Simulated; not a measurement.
Born–Oppenheimer molecular dynamics of C$_{3}$H$_{4}$F$_{2}$O (10 atoms, charge 0, multiplicity 1). It starts at the highest image of a converged band. Of that band: Beside the main top the profile has a ripple of under 15 meV (maxima at images 2, 5), which may be a very shallow well or noise. Neighbouring images differ by up to 3.6 eV, so the band resolves the path poorly. A vibrational analysis at the climbing image gives one clearly imaginary mode, 1829i cm⁻¹: a first-order saddle point.

Computed with an electronic-structure code, UKS r2SCANh-D4/STO-3G.

```yaml
ensemble: NVE (velocity Verlet)
time_step: 0.5 fs
steps_asked: 93
starting_velocities_drawn_for: 300 K
seed: 9610
```

Frames 2.5 fs apart, positions in Å, forces in eV/Å.

Velocities at 5.0 fs (Å/ps):

```
C 2.00 4.66 4.94
C 1.52 -0.83 -1.37
O -4.15 -0.52 -2.93
C 3.54 -2.15 -8.96
F -0.84 2.40 3.08
F 0.56 0.46 2.19
H 9.66 8.79 16.92
H -8.40 -10.98 -29.91
H 9.48 -3.34 6.59
H -23.55 -60.24 17.67
```

```xyz
10
Properties=species:S:1:pos:R:3:forces:R:3 time_fs=5.0 energy_less_start_eV=-0.148 T=445
C -0.797 -0.737 0.715 -2.43 0.95 2.29
C 0.001 -0.320 -0.372 2.38 1.30 -1.63
O 0.062 -0.886 -1.653 0.36 0.78 0.28
C 0.538 0.987 0.137 1.08 -0.92 0.12
F 1.734 0.942 0.921 -1.44 -0.04 -0.30
F 0.641 2.083 -0.647 0.36 0.85 -1.17
H -0.957 -1.810 0.928 0.63 0.09 0.41
H -1.812 -0.289 0.706 -0.17 -0.27 -0.27
H 0.958 -0.483 -1.961 -0.49 -0.36 -0.39
H -0.375 0.322 1.284 -0.27 -2.39 0.68
10
Properties=species:S:1:pos:R:3:forces:R:3 time_fs=7.5 energy_less_start_eV=-1.028 T=1291
C -0.799 -0.723 0.733 -3.60 -0.71 0.67
C 0.011 -0.319 -0.380 2.38 1.54 -0.74
O 0.052 -0.886 -1.660 0.28 0.73 -0.07
C 0.550 0.980 0.115 2.14 -0.55 -0.32
F 1.730 0.948 0.928 -1.81 -0.10 -0.34
F 0.643 2.085 -0.644 0.35 1.03 -1.43
H -0.913 -1.786 0.987 0.60 0.07 0.57
H -1.838 -0.328 0.621 -0.01 -0.56 -0.30
H 0.963 -0.504 -1.956 -0.56 -0.34 -0.45
H -0.443 0.096 1.361 0.22 -1.11 2.40
10
Properties=species:S:1:pos:R:3:forces:R:3 time_fs=10.0 energy_less_start_eV=-1.687 T=1926
C -0.818 -0.714 0.752 -2.74 -2.97 -1.37
C 0.033 -0.310 -0.390 1.62 1.37 1.60
O 0.043 -0.883 -1.667 -0.93 0.17 0.10
C 0.573 0.969 0.091 2.10 -0.46 -0.21
F 1.719 0.954 0.934 -1.71 -0.09 -0.20
F 0.646 2.091 -0.645 0.36 1.08 -1.45
H -0.837 -1.760 1.073 -0.08 -0.50 -0.50
H -1.863 -0.398 0.523 0.26 -0.31 0.53
H 0.939 -0.542 -1.979 0.43 0.14 -0.68
H -0.493 -0.180 1.583 0.69 1.57 2.17
10
Properties=species:S:1:pos:R:3:forces:R:3 time_fs=12.5 energy_less_start_eV=-1.238 T=1497
C -0.850 -0.718 0.769 1.40 -2.28 3.42
C 0.062 -0.294 -0.393 0.58 0.59 2.87
O 0.032 -0.879 -1.674 -0.74 0.30 0.04
C 0.607 0.957 0.066 1.69 0.02 -0.42
F 1.704 0.959 0.940 -1.27 0.01 0.20
F 0.650 2.100 -0.650 0.45 0.86 -1.27
H -0.765 -1.763 1.128 -0.67 -0.80 -1.75
H -1.878 -0.486 0.454 -0.28 0.07 0.99
H 0.933 -0.575 -2.038 -0.04 0.11 -0.22
H -0.516 -0.379 1.895 -1.12 1.12 -3.85
10
Properties=species:S:1:pos:R:3:forces:R:3 time_fs=15.0 energy_less_start_eV=-0.987 T=1256
C -0.876 -0.734 0.801 2.62 -3.16 2.97
C 0.095 -0.276 -0.382 -0.69 -0.63 2.65
O 0.017 -0.874 -1.681 -0.29 0.72 0.26
C 0.648 0.945 0.038 1.17 0.81 -0.89
F 1.684 0.964 0.946 -0.66 0.21 0.86
F 0.656 2.112 -0.660 0.59 0.41 -1.01
H -0.730 -1.809 1.084 -0.78 -0.30 -1.84
H -1.905 -0.571 0.442 -0.13 0.22 0.96
H 0.923 -0.602 -2.110 -0.77 0.05 0.50
H -0.596 -0.507 2.005 -1.05 1.66 -4.46
10
Properties=species:S:1:pos:R:3:forces:R:3 time_fs=17.5 energy_less_start_eV=-1.667 T=1903
C -0.890 -0.766 0.846 1.33 -4.05 -3.85
C 0.124 -0.260 -0.357 -1.88 -1.75 1.56
O 0.001 -0.867 -1.686 -1.29 0.79 1.49
C 0.696 0.936 0.007 0.55 1.31 -1.25
F 1.663 0.971 0.955 -0.06 0.51 1.57
F 0.663 2.126 -0.673 0.76 -0.05 -0.81
H -0.741 -1.873 0.937 -0.48 0.32 -0.61
H -1.937 -0.642 0.486 0.55 0.40 0.56
H 0.875 -0.623 -2.156 0.07 0.42 0.43
H -0.733 -0.537 1.874 0.46 2.09 0.90
10
Properties=species:S:1:pos:R:3:forces:R:3 time_fs=20.0 energy_less_start_eV=-1.587 T=1831
C -0.897 -0.819 0.870 1.26 -3.43 -7.73
C 0.144 -0.253 -0.326 -2.70 -2.22 0.12
O -0.020 -0.856 -1.686 -1.81 0.84 2.51
C 0.746 0.934 -0.031 -0.13 1.08 -1.04
F 1.641 0.978 0.969 0.35 0.81 1.96
F 0.673 2.139 -0.688 0.89 -0.35 -0.76
H -0.779 -1.919 0.757 0.04 0.41 1.30
H -1.942 -0.689 0.559 0.06 0.68 -0.56
H 0.830 -0.620 -2.177 0.69 0.63 0.23
H -0.844 -0.438 1.806 1.33 1.56 3.98
10
Properties=species:S:1:pos:R:3:forces:R:3 time_fs=22.5 energy_less_start_eV=-1.311 T=1568
C -0.897 -0.885 0.861 1.63 2.95 -0.61
C 0.151 -0.257 -0.293 -2.78 -1.80 -1.09
O -0.047 -0.842 -1.677 -0.50 1.14 2.24
C 0.796 0.937 -0.074 -0.70 0.03 -0.18
F 1.620 0.989 0.989 0.41 0.98 1.72
F 0.686 2.151 -0.706 0.88 -0.46 -0.80
H -0.815 -1.950 0.647 0.42 -0.85 1.95
H -1.944 -0.696 0.603 -0.21 0.66 -1.12
H 0.817 -0.582 -2.180 -0.32 0.27 0.68
H -0.880 -0.274 1.920 1.18 -2.92 -2.80
10
Properties=species:S:1:pos:R:3:forces:R:3 time_fs=25.0 energy_less_start_eV=-1.361 T=1617
C -0.890 -0.939 0.846 0.75 4.40 -0.13
C 0.144 -0.270 -0.266 -2.22 -0.92 -1.89
O -0.076 -0.824 -1.659 0.10 1.10 2.21
C 0.842 0.941 -0.117 -0.93 -1.24 1.08
F 1.600 1.002 1.015 0.12 0.97 0.90
F 0.702 2.161 -0.726 0.69 -0.53 -0.75
H -0.828 -2.021 0.651 0.32 -0.24 1.77
H -1.950 -0.668 0.584 0.84 -0.07 -0.78
H 0.790 -0.527 -2.145 -0.57 0.08 0.52
H -0.846 -0.264 1.899 0.91 -3.55 -2.93
10
Properties=species:S:1:pos:R:3:forces:R:3 time_fs=27.5 energy_less_start_eV=-2.091 T=2313
C -0.878 -0.973 0.828 0.37 0.40 -4.56
C 0.126 -0.287 -0.249 -1.27 0.00 -2.39
O -0.105 -0.802 -1.633 -0.49 0.52 2.47
C 0.884 0.938 -0.155 -0.87 -1.96 2.28
F 1.581 1.018 1.043 -0.29 0.83 -0.16
F 0.720 2.170 -0.749 0.43 -0.83 -0.52
H -0.823 -2.100 0.758 0.11 1.35 0.87
H -1.913 -0.643 0.519 0.84 -0.65 -0.20
H 0.735 -0.466 -2.084 0.30 0.32 -0.35
H -0.757 -0.448 1.728 0.87 0.02 2.56
10
Properties=species:S:1:pos:R:3:forces:R:3 time_fs=30.0 energy_less_start_eV=-2.100 T=2323
C -0.865 -1.004 0.789 1.59 -0.64 -3.48
C 0.101 -0.305 -0.243 0.09 1.01 -2.29
O -0.136 -0.778 -1.598 -0.01 0.21 1.27
C 0.921 0.925 -0.182 -0.83 -1.89 3.07
F 1.560 1.037 1.070 -0.61 0.61 -1.08
F 0.739 2.176 -0.773 0.26 -1.48 -0.12
H -0.811 -2.111 0.911 -0.01 0.59 -0.93
H -1.833 -0.652 0.442 -0.80 -0.34 0.40
H 0.691 -0.387 -2.039 -0.08 0.14 -0.53
H -0.612 -0.634 1.704 0.40 1.79 3.68
10
Properties=species:S:1:pos:R:3:forces:R:3 time_fs=32.5 energy_less_start_eV=-1.455 T=1707
C -0.843 -1.038 0.735 3.69 1.88 5.19
C 0.078 -0.317 -0.248 1.58 2.21 -1.23
O -0.166 -0.754 -1.558 0.72 0.02 -1.20
C 0.954 0.903 -0.194 -0.94 -1.24 3.25
F 1.538 1.058 1.095 -0.76 0.36 -1.65
F 0.758 2.177 -0.798 0.23 -2.33 0.34
H -0.799 -2.091 1.014 0.03 -1.01 -1.96
H -1.797 -0.681 0.389 -1.50 -0.11 0.86
H 0.639 -0.302 -2.025 -0.98 -0.30 -0.27
H -0.457 -0.722 1.861 -2.08 0.54 -3.34
```

Of the whole run (46 fs, mean temperature of the second half 2111 K): The conserved energy stayed within 1 meV per atom of its start (net change -0.51 meV per atom), so the integration is sound. The system heated up, since it started high on the potential surface and ran downhill. A run of 0.046 ps of so small a system gives no equilibrium averages. The orbitals stay closed-shell, which can raise the energy where a bond breaks towards radicals; this wasn't checked here. Limits of this set-up: minimal basis.

Time of the run: 10 min on 1 CPU thread of a shared host.
